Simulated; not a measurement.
# Energy of hypothetical Bi in the β-W (A15) structure (space group No. 223) less that of rhombohedral A7 Bi, by level of theory

No measured value is used here.

```json
[
 {"level (code)": "PBE", "value (meV/atom)": "…"},
 {"level (code)": "PBEsol", "value (meV/atom)": "212"},
 {"level (code)": "PBE-D3(BJ)", "value (meV/atom)": "200"}
]
```

Q: Fill in the missing entries.

A: 
- PBE, value (meV/atom): 251

Density-functional levels without +SOC have no spin–orbit coupling. Each level is taken at its own relaxed cell. The program's density-functional and Hartree–Fock values are scalar-relativistic unless marked +SOC, with PAW data made under PBE.
